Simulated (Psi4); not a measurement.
**One shape, several levels: triplet C3H6O2**

Aim: a comparison of 3 runs (UB3LYP/6-31G*, UM06-2X/6-31G*, UPBE0/6-31G*) of triplet C3H6O2. 

The results are computed with Psi4 1.11.

## (1) The system as given

C3H6O2: 11 atoms, total charge 0, spin state triplet. SMILES of the parent species: `COC(C)=O`. The coordinates come from a PBE0-D4/def2-TZVP relaxation. This is one conformer, not always the lowest. That shape belongs to the parent species and isn't relaxed for this state.

Bond lengths: C1–O2 1.423 Å, O2–C3 1.341 Å, C3–C4 1.498 Å, C3–O5 1.201 Å, C1–H6 1.091 Å, C1–H7 1.091 Å, C1–H8 1.088 Å, C4–H9 1.092 Å, C4–H10 1.087 Å, C4–H11 1.092 Å. Some angles: C1–O2–C3 115.2°, O2–C3–C4 111.1°, O2–C3–O5 123.3°, C4–C3–O5 125.6°, O2–C1–H6 110.7°, O2–C1–H7 110.7°, O2–C1–H8 105.9°, C3–C4–H9 109.9°, C3–C4–H10 109.5°, C3–C4–H11 109.9°.

## (2) Energy and gradient at UB3LYP/6-31G(d) (spherical functions) (run 1)

calc.inp

```
memory 1.6 GB

molecule geom {
  0 3
  C     -1.440600     0.996700     0.557900
  O     -0.644700    -0.165700     0.353700
  C      0.525400     0.044800    -0.267200
  C      1.284800    -1.235300    -0.432100
  O      0.892500     1.128500    -0.632400
  H     -0.908700     1.724200     1.172600
  H     -1.693000     1.462600    -0.395700
  H     -2.340700     0.656000     1.064800
  H      1.477000    -1.681300     0.545500
  H      2.223600    -1.037600    -0.942800
  H      0.689800    -1.949800    -1.003900
  symmetry c1
}

set {
  basis 6-31G*
  reference uks
  puream true
  e_convergence 1e-09
  d_convergence 1e-08
  scf_type pk
  dft_radial_points 99
  dft_spherical_points 590
  maxiter 200
}

e_tot, wfn = gradient('b3lyp', return_wfn=True)
oeprop(wfn, 'DIPOLE', 'MAYER_INDICES', 'QUADRUPOLE', title='B3LYP')
```

Started as:

```console
psi4 calc.inp calc.out -n 1
```

calc.out:

```text
[...]
  Running in c1 symmetry.
[...]
  Nuclear repulsion =  182.525134968846999
[...]
  Multiplicity = 3
[...]
  Nalpha       = 21
  Nbeta        = 19
[...]
    Number of basis functions: 82
[...]
   @UKS iter   1:  -267.80203258029854   -3.06713e-02   9.91731e-03 ADIIS/DIIS
[...]
   @UKS iter  20:  -268.18338038414510   -3.97904e-13   4.14463e-09 DIIS
[...]
   @S^2 Observed:                2.004982403E+00
[...]
  @UKS Final Energy:  -268.18338038414510
   => Energetics <=
    Nuclear Repulsion Energy =            182.5251349688469986
    One-Electron Energy =                -726.2768531581523348
    Two-Electron Energy =                 304.5109094853434613
    DFT Exchange-Correlation Energy =     -28.9425716801831712
    Empirical Dispersion Energy =           0.0000000000000000
    VV10 Nonlocal Energy =                  0.0000000000000000
    Total Energy =                       -268.1833803841450958
[...]
  -Total Gradient:
     Atom            X                  Y                   Z
    ------   -----------------  -----------------  -----------------
       1       -0.000254660691     0.004391858072    -0.000572361604
       2        0.047686974968    -0.004457075696    -0.023181485211
       3        0.017999177934     0.176607387039    -0.038220168874
       4       -0.005175986275    -0.012966146960     0.004533612447
       5       -0.058851150255    -0.171075882712     0.058046540833
       6       -0.000067374405    -0.003750654170    -0.004175193395
       7        0.003710212866    -0.002482546122     0.003367129772
       8        0.002193855489    -0.000474671841    -0.001025875292
       9       -0.004589900886     0.004131867681    -0.006957660092
      10       -0.004922756517     0.003914446468     0.001841692739
      11        0.002278490311     0.006156493811     0.006341108674
[...]
```

It took 75 s on 1 thread of Intel Xeon Platinum 8259CL at 2.50GHz (Skylake/Cascade Lake), shared host; peak memory 0.94 GiB.

## (3) A single-point energy at UM06-2X/6-31G(d) (spherical functions) (run 2)

c3h6o2.py

```python
import psi4

psi4.set_memory(1600000000)
psi4.set_num_threads(1)
psi4.core.set_output_file('psi4.out', False)

m = psi4.geometry("""
0 3
C     -1.440600     0.996700     0.557900
O     -0.644700    -0.165700     0.353700
C      0.525400     0.044800    -0.267200
C      1.284800    -1.235300    -0.432100
O      0.892500     1.128500    -0.632400
H     -0.908700     1.724200     1.172600
H     -1.693000     1.462600    -0.395700
H     -2.340700     0.656000     1.064800
H      1.477000    -1.681300     0.545500
H      2.223600    -1.037600    -0.942800
H      0.689800    -1.949800    -1.003900
units angstrom
symmetry c1
no_reorient
no_com
""")

options = {'basis': '6-31G*', 'reference': 'uks', 'puream': True, 'e_convergence': 1e-09, 'd_convergence': 1e-08, 'scf_type': 'pk', 'dft_radial_points': 99, 'dft_spherical_points': 590, 'maxiter': 200}
psi4.set_options(options)

result, w = psi4.energy("m06-2x", molecule=m, return_wfn=True)
psi4.oeprop(w, "MULLIKEN_CHARGES", "WIBERG_LOWDIN_INDICES", "MAYER_INDICES", title="M06-2X")
print(f'm06-2x energy: {result:.10f} Eh')
```

Started as:

```console
python c3h6o2.py
```

psi4.out:

```text
[...]
  Running in c1 symmetry.
[...]
  Nuclear repulsion =  182.525134968846999
[...]
  Multiplicity = 3
[...]
  Nalpha       = 21
  Nbeta        = 19
[...]
    Number of basis functions: 82
[...]
   @UKS iter   1:  -267.75042921086276   -1.45313e-01   8.29949e-03 DIIS/ADIIS
[...]
   @UKS iter  24:  -268.05701862698993   -1.30740e-12   5.23480e-09 DIIS
[...]
   @S^2 Observed:                2.004798420E+00
[...]
  @UKS Final Energy:  -268.05701862698993
   => Energetics <=
    Nuclear Repulsion Energy =            182.5251349688469986
    One-Electron Energy =                -726.0207277904985403
    Two-Electron Energy =                 292.5985552323636512
    DFT Exchange-Correlation Energy =     -17.1599810377019324
    Empirical Dispersion Energy =           0.0000000000000000
    VV10 Nonlocal Energy =                  0.0000000000000000
    Total Energy =                       -268.0570186269898727
[...]
 Multipole Moments:
 ------------------------------------------------------------------------------------
     Multipole            Electronic (a.u.)      Nuclear  (a.u.)        Total (a.u.)
 ------------------------------------------------------------------------------------
 L = 1.  Multiply by 2.5417464519 to convert [e a0] to [Debye]
 Dipole X            :         -7.1038272            6.8937209           -0.2101063
 Dipole Y            :        -10.7187431           10.7973282            0.0785851
 Dipole Z            :          5.0764063           -4.9841527            0.0922536
 Magnitude           :                                                    0.2425510
[...]
```

On the terminal:

```text
m06-2x energy: -268.0570186270 Eh
```

Run time: 2.4 min. Hardware: 1 thread of Intel Xeon Platinum 8259CL at 2.50GHz (Skylake/Cascade Lake), shared host; peak memory 1.1 GiB.

## (4) The energy at UPBE0/6-31G(d) (spherical functions) (run 3)

calc.in

```
memory 1.6 GB

molecule geom {
  0 3
  C
  O 1 R2
  C 2 R3 1 A3
  C 3 R4 2 A4 1 D4
  O 3 R5 2 A5 1 D5
  H 1 R6 2 A6 3 D6
  H 1 R7 6 A7 2 D7
  H 1 R8 6 A8 7 D8
  H 4 R9 3 A9 5 D9
  H 4 R10 9 A10 3 D10
  H 4 R11 10 A11 9 D11

  R2 = 1.423492
  R3 = 1.341254
  A3 = 115.21527
  R4 = 1.49751
  A4 = 111.05204
  D4 = 179.95056
  R5 = 1.201058
  A5 = 123.29923
  D5 = -0.01884
  R6 = 1.090885
  A6 = 110.65779
  D6 = -60.29661
  R7 = 1.090927
  A7 = 108.69662
  D7 = -121.70396
  R8 = 1.087752
  A8 = 110.47272
  D8 = -121.35719
  R9 = 1.091585
  A9 = 109.8728
  D9 = 120.60174
  R10 = 1.086851
  A10 = 110.06311
  D10 = 120.69189
  R11 = 1.091554
  A11 = 110.10624
  D11 = -118.10999
  symmetry c1
}

set basis 6-31G*
set reference uks
set puream true
set e_convergence 1e-09
set d_convergence 1e-08
set scf_type pk
set dft_radial_points 99
set dft_spherical_points 590
set maxiter 200

energy_value, wavefunction = energy('pbe0', return_wfn=True)
oeprop(wavefunction, 'DIPOLE', 'MAYER_INDICES', 'QUADRUPOLE')
print_variables()
```

Started as:

```console
psi4 -i calc.in -o calc.out -n 1
```

calc.out:

```text
[...]
  Running in c1 symmetry.
[...]
  Nuclear repulsion =  182.525095977565428
[...]
  Multiplicity = 3
[...]
  Nalpha       = 21
  Nbeta        = 19
[...]
    Number of basis functions: 82
[...]
   @UKS iter   1:  -267.54754692378663   -7.60369e-02   9.12613e-03 DIIS/ADIIS
[...]
   @UKS iter  21:  -267.88219023162753   -3.41061e-13   3.15594e-09 DIIS
[...]
   @S^2 Observed:                2.005620185E+00
[...]
  @UKS Final Energy:  -267.88219023162753
   => Energetics <=
    Nuclear Repulsion Energy =            182.5250959775654280
    One-Electron Energy =                -726.1815433102922270
    Two-Electron Energy =                 302.6875426295429179
    DFT Exchange-Correlation Energy =     -26.9132855284436872
    Empirical Dispersion Energy =           0.0000000000000000
    VV10 Nonlocal Energy =                  0.0000000000000000
    Total Energy =                       -267.8821902316275327
[...]
 Multipole Moments:
 ------------------------------------------------------------------------------------
     Multipole            Electronic (a.u.)      Nuclear  (a.u.)        Total (a.u.)
 ------------------------------------------------------------------------------------
 L = 1.  Multiply by 2.5417464519 to convert [e a0] to [Debye]
 Dipole X            :         -0.0040609            0.0042058            0.0001449
 Dipole Y            :         -1.9231780            2.1054249            0.1822469
 Dipole Z            :         -0.8306736            0.6454786           -0.1851950
 Magnitude           :                                                    0.2598290
 L = 2.  Multiply by 1.3450342976 to convert [e a0^2] to [Debye ang]
 Quadrupole XX       :        -33.6051821           11.1338062          -22.4713759
 Quadrupole XY       :         -0.0033594            0.0019708           -0.0013886
[...]
```

Run time: 67 s. Hardware: 1 thread of Intel Xeon Platinum 8259CL at 2.50GHz (Skylake/Cascade Lake), shared host; peak memory 0.94 GiB.

## (5) All runs side by side

| run | level | task | energy (Eh) | dipole moment (D) | HOMO energy (eV) | ⟨S²⟩ | wall time |
| --- | --- | --- | --- | --- | --- | --- | --- |
| 1 | UB3LYP/6-31G* (spherical functions) | gradient | -268.183380 | 0.69 | -1.97 | 2.005 | 75 s |
| 2 | UM06-2X/6-31G* (spherical functions) | energy | -268.057019 | 0.62 | -3.50 | 2.005 | 2.4 min |
| 3 | UPBE0/6-31G* (spherical functions) | energy | -267.882190 | 0.66 | -2.26 | 2.006 | 67 s |

## (6) Results

| quantity | value |
| --- | --- |
| run 3: total energy | -267.88219 Eh |
| run 3: dipole moment | 0.66 D |
| run 3: HOMO energy (highest over α and β) | -2.26 eV |
| run 3: ⟨S²⟩ | 2.006 |

In words: The dipole moment (its size) runs from 0.62 D (UM06-2X/6-31G*) to 0.69 D (UB3LYP/6-31G*). Totals of different functionals can't be ranked against each other. All runs together took 4.7 min, the longest 2.4 min.
